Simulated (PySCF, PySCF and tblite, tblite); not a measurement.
# C₅H₉N: conformers and averaged spectra, part 2 of 4

PySCF and tblite. Atoms count from 0.

## (7) Single-point energy, conformer 2: PBE0/def2-SVP in chloroform

What the job is given:

```
{"job": {"xc": "PBE0", "basis": "def2-SVP", "solvent": "chloroform", "kind": "sp"}, "charge": 0, "multiplicity": 1}
C     -2.195971    -0.195857     0.101474
C     -0.849925     0.433194     0.437797
C      0.298074    -0.289803    -0.262120
C      1.649743     0.349797     0.079732
C      2.727969    -0.334412    -0.585175
N      3.571711    -0.888384    -1.121878
H     -2.999943     0.332874     0.607606
H     -2.220029    -1.237562     0.413571
H     -2.379386    -0.155581    -0.969924
H     -0.694281     0.400056     1.519018
H     -0.855225     1.483241     0.135013
H      0.146835    -0.257019    -1.343620
H      0.308753    -1.339869     0.039306
H      1.825969     0.308559     1.158836
H      1.661293     1.398756    -0.231549
```

Standard output:

```text
coarse grid: 12072 points
cycle   1  E = -250.1215024731  dE =  5.048e-01  |g| = 4.503e-01  |ddm| = 3.900e+00
cycle   2  E = -250.0346390967  dE =  8.686e-02  |g| = 7.812e-01  |ddm| = 1.083e+00
cycle   3  E = -250.1697469476  dE = -1.351e-01  |g| = 1.243e-01  |ddm| = 6.361e-01
cycle   4  E = -250.1733981195  dE = -3.651e-03  |g| = 2.929e-02  |ddm| = 1.261e-01
cycle   5  E = -250.1735923546  dE = -1.942e-04  |g| = 6.903e-03  |ddm| = 3.445e-02
cycle   6  E = -250.1736049184  dE = -1.256e-05  |g| = 1.165e-03  |ddm| = 8.991e-03
cycle   7  E = -250.1736052085  dE = -2.901e-07  |g| = 3.721e-04  |ddm| = 1.329e-03
final grid: 115384 points
cycle   8  E = -250.2094044667  dE = -2.816e-05  |g| = 7.289e-03  |ddm| = 3.041e-02
cycle   9  E = -250.2094028468  dE =  1.620e-06  |g| = 7.762e-03  |ddm| = 1.566e-02
cycle  10  E = -250.2094187808  dE = -1.593e-05  |g| = 6.425e-04  |ddm| = 7.939e-03
cycle  11  E = -250.2094188624  dE = -8.162e-08  |g| = 2.883e-04  |ddm| = 8.022e-04
cycle  12  E = -250.2094188791  dE = -1.664e-08  |g| = 8.179e-05  |ddm| = 2.465e-04
cycle  13  E = -250.2094188806  dE = -1.546e-09  |g| = 1.643e-05  |ddm| = 8.108e-05
cycle  14  E = -250.2094188807  dE = -6.185e-11  |g| = 3.518e-06  |ddm| = 1.845e-05
converged SCF energy = -250.2094188807
```

Run time: 11 s. Hardware: 1 thread of Intel Xeon Platinum 8259CL at 2.50GHz, shared host; peak memory 0.7 GiB.

This run: HOMO -9.12 eV, LUMO 1.15 eV; dipole 4.78 D.

## (8) Shieldings, conformer 3: wB97X-D/pcSseg-1 in chloroform

What the job is given:

```
{"job": {"xc": "wB97X-D", "basis": "pcSseg-1", "solvent": "chloroform", "kind": "nmr", "pop": false}, "charge": 0, "multiplicity": 1}
C     -1.889588    -0.198214     0.033072
C     -0.852243     0.918508    -0.001529
C      0.494769     0.473476    -0.570171
C      1.192791    -0.563714     0.319511
C      2.503742    -0.869874    -0.190237
N      3.542017    -1.101708    -0.608807
H     -1.606985    -0.981008     0.732914
H     -2.005949    -0.641479    -0.953745
H     -2.853497     0.196267     0.345685
H     -0.708687     1.313869     1.007052
H     -1.230769     1.732923    -0.623172
H      1.145820     1.345500    -0.669644
H      0.349483     0.052099    -1.567581
H      0.616296    -1.491395     0.356800
H      1.298386    -0.177260     1.337744
```

Standard output:

```text
coarse grid: 12072 points
cycle   1  E = -250.4840097867  dE =  7.476e-01  |g| = 4.794e-01  |ddm| = 3.297e+00
cycle   2  E = -250.4443254676  dE =  3.968e-02  |g| = 6.893e-01  |ddm| = 9.125e-01
cycle   3  E = -250.5419516318  dE = -9.763e-02  |g| = 3.969e-02  |ddm| = 4.533e-01
cycle   4  E = -250.5423078423  dE = -3.562e-04  |g| = 2.406e-02  |ddm| = 5.381e-02
cycle   5  E = -250.5424490871  dE = -1.412e-04  |g| = 2.959e-03  |ddm| = 2.166e-02
cycle   6  E = -250.5424518059  dE = -2.719e-06  |g| = 1.024e-03  |ddm| = 4.851e-03
final grid: 115384 points
cycle   7  E = -250.5829113374  dE = -1.776e-04  |g| = 4.916e-03  |ddm| = 4.066e-02
cycle   8  E = -250.5829125112  dE = -1.174e-06  |g| = 5.166e-03  |ddm| = 8.710e-03
cycle   9  E = -250.5829177207  dE = -5.210e-06  |g| = 1.104e-03  |ddm| = 3.425e-03
cycle  10  E = -250.5829179488  dE = -2.281e-07  |g| = 4.716e-04  |ddm| = 1.166e-03
cycle  11  E = -250.5829180082  dE = -5.943e-08  |g| = 4.042e-05  |ddm| = 5.249e-04
cycle  12  E = -250.5829180090  dE = -8.168e-10  |g| = 1.510e-05  |ddm| = 1.186e-04
converged SCF energy = -250.5829180090

GIAO shielding tensors (ppm)
atom      isotropic    diamagn.    paramagn.     s11        s22        s33       span
  0 C      173.129     247.878     -74.749    158.566    173.764    187.056     28.490
  1 C      161.681     246.516     -84.835    154.465    158.388    172.189     17.724
  2 C      155.205     249.073     -93.868    143.108    151.987    170.520     27.411
  3 C      171.743     249.281     -77.538    155.663    175.136    184.430     28.767
  4 C       56.395     258.744    -202.348    -66.157    -59.046    294.389    360.546
  5 N      -11.968     342.028    -353.996   -171.959   -167.863    303.918    475.877
  6 H       30.798      30.898      -0.100     25.997     30.497     35.901      9.905
  7 H       31.107      30.337       0.770     27.065     29.059     37.198     10.133
  8 H       30.601      28.594       2.007     25.992     27.733     38.078     12.086
  9 H       30.569      31.198      -0.629     26.172     29.402     36.134      9.962
 10 H       30.090      30.337      -0.246     24.655     28.801     36.815     12.160
 11 H       29.844      31.508      -1.664     24.707     29.546     35.281     10.573
 12 H       30.231      32.148      -1.917     26.133     29.741     34.818      8.686
 13 H       29.252      29.824      -0.572     23.436     30.340     33.979     10.543
 14 H       29.768      29.048       0.720     24.482     29.563     35.259     10.776
```

Run time: 23 s. Hardware: 1 thread of Intel Xeon Platinum 8259CL at 2.50GHz, shared host; peak memory 0.92 GiB.

Key values: HOMO -11.03 eV, LUMO 2.79 eV; dipole 5.08 D.

## (9) Single-point energy, conformer 3: PBE0/def2-SVP in chloroform

Changed since step 8:

```diff
@@ -1,2 +1,2 @@
-{"job": {"xc": "wB97X-D", "basis": "pcSseg-1", "solvent": "chloroform", "kind": "nmr", "pop": false}, "charge": 0, "multiplicity": 1}
+{"job": {"xc": "PBE0", "basis": "def2-SVP", "solvent": "chloroform", "kind": "sp"}, "charge": 0, "multiplicity": 1}
 C     -1.889588    -0.198214     0.033072
```

Standard output:

```text
coarse grid: 12072 points
cycle   1  E = -250.1207248965  dE =  5.059e-01  |g| = 4.497e-01  |ddm| = 3.886e+00
cycle   2  E = -250.0350383296  dE =  8.569e-02  |g| = 7.777e-01  |ddm| = 1.065e+00
cycle   3  E = -250.1687936987  dE = -1.338e-01  |g| = 1.245e-01  |ddm| = 6.285e-01
cycle   4  E = -250.1724303641  dE = -3.637e-03  |g| = 3.050e-02  |ddm| = 1.248e-01
cycle   5  E = -250.1726421771  dE = -2.118e-04  |g| = 6.853e-03  |ddm| = 3.512e-02
cycle   6  E = -250.1726544459  dE = -1.227e-05  |g| = 1.140e-03  |ddm| = 9.482e-03
cycle   7  E = -250.1726547357  dE = -2.898e-07  |g| = 3.601e-04  |ddm| = 1.458e-03
final grid: 115384 points
cycle   8  E = -250.2082907575  dE = -3.386e-05  |g| = 7.430e-03  |ddm| = 3.602e-02
cycle   9  E = -250.2082884716  dE =  2.286e-06  |g| = 8.068e-03  |ddm| = 1.561e-02
cycle  10  E = -250.2083055581  dE = -1.709e-05  |g| = 7.503e-04  |ddm| = 8.019e-03
cycle  11  E = -250.2083056614  dE = -1.033e-07  |g| = 3.738e-04  |ddm| = 9.625e-04
cycle  12  E = -250.2083056904  dE = -2.898e-08  |g| = 7.950e-05  |ddm| = 3.065e-04
cycle  13  E = -250.2083056919  dE = -1.470e-09  |g| = 1.711e-05  |ddm| = 8.504e-05
cycle  14  E = -250.2083056920  dE = -6.816e-11  |g| = 4.294e-06  |ddm| = 2.035e-05
converged SCF energy = -250.2083056920
```

Run time: 9.7 s. Hardware: 1 thread of Intel Xeon Platinum 8259CL at 2.50GHz, shared host; peak memory 0.71 GiB.

Key values: HOMO -9.03 eV, LUMO 1.18 eV; dipole 4.81 D.

## (10) Shieldings, conformer 4: wB97X-D/pcSseg-1 in chloroform

What the job is given:

```
{"job": {"xc": "wB97X-D", "basis": "pcSseg-1", "solvent": "chloroform", "kind": "nmr", "pop": false}, "charge": 0, "multiplicity": 1}
C     -1.653851     0.364380    -0.574941
C     -0.808526     0.252810     0.689183
C      0.290227    -0.805636     0.586442
C      1.368848    -0.457686    -0.448945
C      2.021164     0.785891    -0.129906
N      2.534890     1.773155     0.131695
H     -2.055329    -0.608113    -0.854491
H     -1.072031     0.752811    -1.407558
H     -2.487242     1.042455    -0.408306
H     -1.458063    -0.010830     1.527125
H     -0.355875     1.221501     0.912696
H     -0.153004    -1.766249     0.313405
H      0.765156    -0.920114     1.563701
H      0.930253    -0.372305    -1.446240
H      2.128967    -1.244080    -0.475774
```

Standard output:

```text
coarse grid: 12072 points
cycle   1  E = -250.4846357161  dE =  7.487e-01  |g| = 4.782e-01  |ddm| = 3.266e+00
cycle   2  E = -250.4455903982  dE =  3.905e-02  |g| = 6.863e-01  |ddm| = 8.755e-01
cycle   3  E = -250.5423153809  dE = -9.672e-02  |g| = 4.211e-02  |ddm| = 4.302e-01
cycle   4  E = -250.5426967663  dE = -3.814e-04  |g| = 2.579e-02  |ddm| = 5.612e-02
cycle   5  E = -250.5428586881  dE = -1.619e-04  |g| = 2.800e-03  |ddm| = 2.242e-02
cycle   6  E = -250.5428611896  dE = -2.502e-06  |g| = 9.980e-04  |ddm| = 4.856e-03
final grid: 115384 points
cycle   7  E = -250.5829456400  dE = -1.827e-04  |g| = 5.085e-03  |ddm| = 4.142e-02
cycle   8  E = -250.5829466167  dE = -9.767e-07  |g| = 5.409e-03  |ddm| = 8.812e-03
cycle   9  E = -250.5829523969  dE = -5.780e-06  |g| = 1.128e-03  |ddm| = 3.478e-03
cycle  10  E = -250.5829526305  dE = -2.336e-07  |g| = 4.888e-04  |ddm| = 1.151e-03
cycle  11  E = -250.5829526939  dE = -6.334e-08  |g| = 3.747e-05  |ddm| = 5.345e-04
cycle  12  E = -250.5829526947  dE = -7.927e-10  |g| = 1.430e-05  |ddm| = 1.215e-04
converged SCF energy = -250.5829526947

GIAO shielding tensors (ppm)
atom      isotropic    diamagn.    paramagn.     s11        s22        s33       span
  0 C      173.680     248.369     -74.689    158.139    175.016    187.885     29.746
  1 C      164.435     248.494     -84.059    158.054    162.938    172.312     14.258
  2 C      157.141     248.101     -90.960    148.875    157.186    165.363     16.488
  3 C      172.656     250.140     -77.483    154.695    175.503    187.770     33.074
  4 C       57.650     261.164    -203.514    -62.589    -57.177    292.716    355.305
  5 N      -14.766     342.460    -357.226   -180.561   -171.440    307.703    488.263
  6 H       31.203      30.524       0.679     27.036     28.848     37.726     10.690
  7 H       30.644      31.602      -0.958     25.755     30.399     35.777     10.022
  8 H       30.558      29.347       1.211     25.989     27.691     37.993     12.004
  9 H       30.193      31.053      -0.860     24.688     28.791     37.098     12.410
 10 H       30.135      33.065      -2.930     26.077     29.305     35.023      8.946
 11 H       30.359      31.439      -1.081     25.832     28.714     36.530     10.698
 12 H       29.913      31.120      -1.208     24.977     28.490     36.271     11.295
 13 H       29.243      30.261      -1.018     25.170     28.246     34.314      9.144
 14 H       29.268      27.207       2.062     23.743     27.596     36.466     12.723
```

Wall time 25 s (1 thread of Intel Xeon Platinum 8259CL at 2.50GHz, shared host); peak memory 0.92 GiB.

This run: HOMO -11.11 eV, LUMO 2.65 eV; dipole 4.83 D.

## (11) Single-point energy, conformer 4: PBE0/def2-SVP in chloroform

Changed since step 10:

```diff
@@ -1,2 +1,2 @@
-{"job": {"xc": "wB97X-D", "basis": "pcSseg-1", "solvent": "chloroform", "kind": "nmr", "pop": false}, "charge": 0, "multiplicity": 1}
+{"job": {"xc": "PBE0", "basis": "def2-SVP", "solvent": "chloroform", "kind": "sp"}, "charge": 0, "multiplicity": 1}
 C     -1.653851     0.364380    -0.574941
```

Standard output:

```text
coarse grid: 12072 points
cycle   1  E = -250.1215466486  dE =  5.065e-01  |g| = 4.470e-01  |ddm| = 3.887e+00
cycle   2  E = -250.0392251034  dE =  8.232e-02  |g| = 7.659e-01  |ddm| = 1.024e+00
cycle   3  E = -250.1689335502  dE = -1.297e-01  |g| = 1.283e-01  |ddm| = 6.082e-01
cycle   4  E = -250.1727741870  dE = -3.841e-03  |g| = 3.075e-02  |ddm| = 1.284e-01
cycle   5  E = -250.1729901812  dE = -2.160e-04  |g| = 6.197e-03  |ddm| = 3.317e-02
cycle   6  E = -250.1729999806  dE = -9.799e-06  |g| = 1.228e-03  |ddm| = 8.515e-03
final grid: 115384 points
cycle   7  E = -250.2083754254  dE = -3.352e-05  |g| = 7.615e-03  |ddm| = 4.626e-02
cycle   8  E = -250.2083712723  dE =  4.153e-06  |g| = 8.668e-03  |ddm| = 1.644e-02
cycle   9  E = -250.2083907416  dE = -1.947e-05  |g| = 1.314e-03  |ddm| = 8.651e-03
cycle  10  E = -250.2083910858  dE = -3.442e-07  |g| = 3.965e-04  |ddm| = 1.188e-03
cycle  11  E = -250.2083911200  dE = -3.421e-08  |g| = 5.557e-05  |ddm| = 3.541e-04
cycle  12  E = -250.2083911207  dE = -7.485e-10  |g| = 1.800e-05  |ddm| = 7.859e-05
converged SCF energy = -250.2083911207
```

Wall time 7.3 s (1 thread of Intel Xeon Platinum 8259CL at 2.50GHz, shared host); peak memory 0.71 GiB.

In short: HOMO -9.11 eV, LUMO 1.04 eV; dipole 4.55 D.

## (12) Shieldings, conformer 5: wB97X-D/pcSseg-1 in chloroform

What the job is given:

```
{"job": {"xc": "wB97X-D", "basis": "pcSseg-1", "solvent": "chloroform", "kind": "nmr", "pop": false}, "charge": 0, "multiplicity": 1}
C      1.307315     0.931443    -0.608832
C      1.104887    -0.310382     0.250155
C     -0.179115    -1.072397    -0.076599
C     -1.457396    -0.295114     0.273987
C     -1.795038     0.695213    -0.715710
N     -2.088829     1.463419    -1.510200
H      1.288130     0.672280    -1.665116
H      2.267944     1.389917    -0.385026
H      0.528558     1.667702    -0.427367
H      1.097841    -0.026407     1.305955
H      1.948834    -0.987984     0.099500
H     -0.185423    -2.004785     0.493050
H     -0.192235    -1.329396    -1.138302
H     -1.345595     0.199985     1.243072
H     -2.304292    -0.985503     0.338309
```

Standard output:

```text
coarse grid: 12072 points
cycle   1  E = -250.4815355047  dE =  7.532e-01  |g| = 4.833e-01  |ddm| = 3.277e+00
cycle   2  E = -250.4412253177  dE =  4.031e-02  |g| = 6.948e-01  |ddm| = 8.894e-01
cycle   3  E = -250.5403841688  dE = -9.916e-02  |g| = 4.355e-02  |ddm| = 4.368e-01
cycle   4  E = -250.5407872962  dE = -4.031e-04  |g| = 2.657e-02  |ddm| = 5.726e-02
cycle   5  E = -250.5409586516  dE = -1.714e-04  |g| = 2.722e-03  |ddm| = 2.293e-02
cycle   6  E = -250.5409610996  dE = -2.448e-06  |g| = 9.855e-04  |ddm| = 4.995e-03
final grid: 115384 points
cycle   7  E = -250.5809271074  dE = -1.543e-04  |g| = 4.600e-03  |ddm| = 4.014e-02
cycle   8  E = -250.5809273456  dE = -2.382e-07  |g| = 5.158e-03  |ddm| = 8.261e-03
cycle   9  E = -250.5809324978  dE = -5.152e-06  |g| = 9.828e-04  |ddm| = 3.272e-03
cycle  10  E = -250.5809326894  dE = -1.916e-07  |g| = 3.875e-04  |ddm| = 1.121e-03
cycle  11  E = -250.5809327304  dE = -4.098e-08  |g| = 3.574e-05  |ddm| = 4.141e-04
cycle  12  E = -250.5809327310  dE = -6.481e-10  |g| = 1.237e-05  |ddm| = 1.146e-04
converged SCF energy = -250.5809327310

GIAO shielding tensors (ppm)
atom      isotropic    diamagn.    paramagn.     s11        s22        s33       span
  0 C      171.241     249.234     -77.993    159.804    171.707    182.214     22.409
  1 C      158.980     247.670     -88.690    150.361    155.477    171.103     20.742
  2 C      157.016     248.208     -91.191    152.709    155.774    162.566      9.857
  3 C      170.276     249.969     -79.693    159.998    170.205    180.624     20.625
  4 C       54.802     261.118    -206.316    -68.116    -60.191    292.712    360.828
  5 N      -16.011     342.174    -358.184   -171.881   -168.709    292.558    464.439
  6 H       30.867      31.593      -0.726     27.375     28.786     36.438      9.063
  7 H       30.535      29.590       0.945     25.989     27.715     37.902     11.913
  8 H       30.132      32.932      -2.800     25.166     30.251     34.978      9.812
  9 H       30.454      31.686      -1.231     26.461     28.842     36.060      9.598
 10 H       30.045      30.663      -0.618     24.774     28.497     36.865     12.091
 11 H       29.899      30.781      -0.882     24.333     28.656     36.708     12.375
 12 H       30.250      31.736      -1.486     26.674     29.028     35.048      8.374
 13 H       29.701      29.752      -0.051     25.975     27.948     35.180      9.206
 14 H       29.088      27.134       1.953     23.750     27.615     35.898     12.148
```

Wall time 23 s (1 thread of Intel Xeon Platinum 8259CL at 2.50GHz, shared host); peak memory 0.92 GiB.

Key values: HOMO -10.81 eV, LUMO 2.65 eV; dipole 4.89 D.

## (13) Single-point energy, conformer 5: PBE0/def2-SVP in chloroform

Changed since step 12:

```diff
@@ -1,2 +1,2 @@
-{"job": {"xc": "wB97X-D", "basis": "pcSseg-1", "solvent": "chloroform", "kind": "nmr", "pop": false}, "charge": 0, "multiplicity": 1}
+{"job": {"xc": "PBE0", "basis": "def2-SVP", "solvent": "chloroform", "kind": "sp"}, "charge": 0, "multiplicity": 1}
 C      1.307315     0.931443    -0.608832
```

Standard output:

```text
coarse grid: 12072 points
cycle   1  E = -250.1196829000  dE =  5.105e-01  |g| = 4.495e-01  |ddm| = 3.883e+00
cycle   2  E = -250.0358942016  dE =  8.379e-02  |g| = 7.716e-01  |ddm| = 1.036e+00
cycle   3  E = -250.1675344680  dE = -1.316e-01  |g| = 1.297e-01  |ddm| = 6.091e-01
cycle   4  E = -250.1714595705  dE = -3.925e-03  |g| = 3.097e-02  |ddm| = 1.288e-01
cycle   5  E = -250.1716788727  dE = -2.193e-04  |g| = 6.043e-03  |ddm| = 3.262e-02
cycle   6  E = -250.1716881156  dE = -9.243e-06  |g| = 1.276e-03  |ddm| = 8.310e-03
final grid: 115384 points
cycle   7  E = -250.2064280879  dE = -3.112e-05  |g| = 7.195e-03  |ddm| = 3.852e-02
cycle   8  E = -250.2064245775  dE =  3.510e-06  |g| = 8.142e-03  |ddm| = 1.515e-02
cycle   9  E = -250.2064418293  dE = -1.725e-05  |g| = 1.100e-03  |ddm| = 8.065e-03
cycle  10  E = -250.2064420621  dE = -2.328e-07  |g| = 3.939e-04  |ddm| = 1.035e-03
cycle  11  E = -250.2064420957  dE = -3.358e-08  |g| = 5.467e-05  |ddm| = 3.182e-04
cycle  12  E = -250.2064420964  dE = -7.209e-10  |g| = 1.768e-05  |ddm| = 7.765e-05
converged SCF energy = -250.2064420964
```

Run time: 7.5 s. Hardware: 1 thread of Intel Xeon Platinum 8259CL at 2.50GHz, shared host; peak memory 0.7 GiB.

This run: HOMO -8.82 eV, LUMO 1.05 eV; dipole 4.61 D.

## (14) Couplings, conformer 1: B3LYP/6-31G*+pcJ-1

What the job is given:

```
{"job": {"xc": "B3LYP", "basis": {"default": "6-31G*", "H": "pcJ-1"}, "nuclei": ["H", "F", "P", "Si", "B"], "kind": "j"}, "charge": 0, "multiplicity": 1}
C      1.949898    -0.808508    -0.076214
C      0.588327    -0.455140     0.508412
C     -0.105764     0.634456    -0.305726
C     -1.481413     0.992420     0.272073
C     -2.384509    -0.127525     0.198249
N     -3.094366    -1.021000     0.129389
H      1.844192    -1.178387    -1.093630
H      2.431870    -1.579214     0.519885
H      2.597065     0.066103    -0.094838
H      0.714015    -0.113346     1.539116
H     -0.043323    -1.346269     0.528406
H     -0.224400     0.296619    -1.337956
H      0.513327     1.534634    -0.316130
H     -1.923854     1.823614    -0.284737
H     -1.385478     1.289531     1.320774
```

Standard output:

```text
coarse grid: 12072 points
cycle   1  E = -250.6727247225  dE =  5.337e-01  |g| = 5.388e-01  |ddm| = 3.317e+00
cycle   2  E = -250.5120821175  dE =  1.606e-01  |g| = 1.002e+00  |ddm| = 1.470e+00
cycle   3  E = -250.7390805440  dE = -2.270e-01  |g| = 2.117e-01  |ddm| = 9.992e-01
cycle   4  E = -250.7496020107  dE = -1.052e-02  |g| = 3.915e-02  |ddm| = 1.933e-01
cycle   5  E = -250.7499416192  dE = -3.396e-04  |g| = 1.070e-02  |ddm| = 4.848e-02
cycle   6  E = -250.7499715257  dE = -2.991e-05  |g| = 1.917e-03  |ddm| = 1.253e-02
cycle   7  E = -250.7499723450  dE = -8.194e-07  |g| = 4.940e-04  |ddm| = 1.761e-03
final grid: 115384 points
cycle   8  E = -250.7045394747  dE = -3.852e-05  |g| = 6.376e-03  |ddm| = 2.291e-02
cycle   9  E = -250.7045349602  dE =  4.514e-06  |g| = 7.617e-03  |ddm| = 1.207e-02
cycle  10  E = -250.7045496699  dE = -1.471e-05  |g| = 1.676e-03  |ddm| = 7.057e-03
cycle  11  E = -250.7045502622  dE = -5.923e-07  |g| = 3.815e-04  |ddm| = 1.590e-03
cycle  12  E = -250.7045502923  dE = -3.013e-08  |g| = 9.433e-05  |ddm| = 3.530e-04
cycle  13  E = -250.7045502946  dE = -2.253e-09  |g| = 2.160e-05  |ddm| = 1.019e-04
cycle  14  E = -250.7045502947  dE = -1.056e-10  |g| = 5.131e-06  |ddm| = 1.881e-05
converged SCF energy = -250.7045502947

Indirect spin-spin couplings (Hz)
  i      j    bonds     total        FC       PSO       DSO        SD
  6 H    7 H    2    -14.207   -13.653     2.216    -2.770         -
  6 H    8 H    2    -13.261   -12.734     2.161    -2.688         -
  6 H    9 H    3     14.235    15.173     1.940    -2.878         -
  6 H   10 H    3      4.118     4.220     0.341    -0.443         -
  6 H   11 H    4      0.155    -0.266    -0.958     1.380         -
  6 H   12 H    4     -0.410    -0.240     0.391    -0.562         -
  6 H   13 H    5     -0.321    -0.094     0.649    -0.876         -
  6 H   14 H    5     -0.245     0.068     0.821    -1.134         -
  7 H    8 H    2    -14.019   -13.464     2.223    -2.778         -
  7 H    9 H    3      3.670     3.801     0.347    -0.478         -
  7 H   10 H    3      3.635     3.753     0.339    -0.458         -
  7 H   11 H    4     -0.673    -0.214     1.049    -1.509         -
  7 H   12 H    4     -0.712    -0.244     1.060    -1.527         -
  7 H   13 H    5     -0.204     0.135     0.904    -1.243         -
  7 H   14 H    5     -0.329    -0.115     0.610    -0.824         -
  8 H    9 H    3      3.939     4.078     0.397    -0.536         -
  8 H   10 H    3     14.502    15.422     1.922    -2.842         -
  8 H   11 H    4     -0.377    -0.236     0.333    -0.474         -
  8 H   13 H    5     -0.330    -0.126     0.607    -0.811         -
  9 H   10 H    2    -13.209   -12.926     1.748    -2.031         -
  9 H   11 H    3     12.561    13.461     1.880    -2.779         -
  9 H   12 H    3      4.080     4.136     0.295    -0.350         -
  9 H   13 H    4     -0.697    -0.287     1.029    -1.439         -
  9 H   14 H    4      0.195    -0.303    -1.039     1.537         -
 10 H   11 H    3      3.914     3.934     0.243    -0.262         -
 10 H   12 H    3     13.085    13.986     1.871    -2.772         -
 10 H   13 H    4     -0.959    -0.463     1.144    -1.640         -
 10 H   14 H    4     -0.359    -0.274     0.250    -0.334         -
 11 H   12 H    2    -13.505   -13.196     1.783    -2.092         -
 11 H   13 H    3      2.909     2.971     0.353    -0.415         -
 11 H   14 H    3     13.929    14.783     1.919    -2.773         -
 12 H   13 H    3      4.873     4.862     0.205    -0.195         -
 12 H   14 H    3      3.525     3.585     0.386    -0.446         -
 13 H   14 H    2    -17.536   -17.192     1.974    -2.318         -
```

Wall time 23 s (1 thread of Intel Xeon Platinum 8259CL at 2.50GHz, shared host); peak memory 0.86 GiB.

This run: HOMO -8.68 eV, LUMO 0.65 eV; dipole 3.76 D.

(Part 2 of 4 ends here.)
